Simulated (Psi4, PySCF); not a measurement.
Intermolecular potential of CH4 ··· C2H4 (SMILES C and C=C). Monomers: optimised at B3LYP-D3(BJ) (def2-TZVP), held rigid. Orientation: lowest of the rigid-body minima from ten starts at GFN2-xTB. The monomers approach along the line of their centres of mass (distance R); nothing else relaxes.

Methods: RKS-B3LYP/6-31G* = PySCF with restricted B3LYP/6-31G*, spherical d, no counterpoise correction; PBE0/def2-TZVP, counterpoise-corrected (Psi4); PBE0-D3(BJ)/def2-TZVP, counterpoise-corrected (Psi4); SAPT0/jun-cc-pVDZ, frozen core (Psi4).

Interaction energies in kcal/mol:

```tsv
R / Å	RKS-B3LYP/6-31G*	PBE0/def2-TZVP	PBE0-D3(BJ)/def2-TZVP
3.28	4.14	4.01	2.96
3.46	1.85	1.93	1.02
3.72	0.23	0.49	-0.26
3.88	-0.21	0.09	-0.56
4.09	-0.48	-0.15	-0.69
4.25	-0.53	-0.22	-0.68
4.54	-0.48	-0.23	-0.57
4.89	-0.30	-0.18	-0.41
5.38	-0.11	-0.10	-0.24
6.07	-0.02	-0.04	-0.11
7.11	-0.01	-0.01	-0.04
8.40	0.00	0.00	-0.01
```

### Question
What does SAPT0/jun-cc-pVDZ give at the same points?

### Answer
3.28: 4.47; 3.46: 2.26; 3.72: 0.63; 3.88: 0.15; 4.09: -0.15; 4.25: -0.24; 4.54: -0.27; 4.89: -0.22; 5.38: -0.14; 6.07: -0.07; 7.11: -0.03; 8.40: -0.01 (kcal/mol).
